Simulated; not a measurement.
Swapping H for F on C: the HOMO–LUMO gap

On one C centre that keeps OH, n of the H ligands are replaced by F. The HOMO–LUMO gap y in eV at wB97X-V/def2-TZVPP. Shapes, held fixed at every level: PBE0-D4/def2-TZVP. Flexible molecules stand in one conformer, not always the lowest. Programs: an electronic-structure code.

| molecule | n | y (eV) |
| --- | --- | --- |
| CH4O | 0 | 13.46 |
| CH3FO | 1 | 14.60 |
| CH2F2O | 2 | ? |
| CHF3O | 3 | 15.79 |

Task: Fit y = c + s·n to the known rows and predict CH2F2O.

Result: 
1. Means of the 3 rows: n = 1.33333, y = 14.617.
2. Σ(Δn)² = 4.6667, Σ(Δn·Δy) = 3.5033, so the slope is 3.5033/4.6667 = 0.7507.
3. Intercept: 14.617 − (0.7507) × 1.33333 = 13.616. The largest residual of the fit is 0.23.
4. CH2F2O: 13.616 + (0.7507) × 2 = 15.12 eV.

The run gave 15.69 eV, so the prediction is off by -0.57 eV, more than the scatter of the fit. The step per swap changes from +1.14 to +0.10 eV along the series, so a line misses the bend. Other levels give for CH2F2O: SPW92/def2-TZVPP 8.45; B3LYP-D4/def2-TZVPP 10.45; wB97M-V/def2-TZVPP 15.13 eV. Orbital gaps aren't excitation energies, and the LUMO depends on the basis.

Run times: 16 timed runs behind this (inputs of 6 atoms) took 0.45 to 5.5 s of wall time each (median 2.5 s), on 2 threads (processor not recorded). Among them: B3LYP-D4/def2-TZVPP single point (4 runs), 1.1 to 2.4 s each; wB97M-V/def2-TZVPP single point (4 runs), 3.1 to 5.5 s each. Each time covers all that its run computed. The program was a development build.
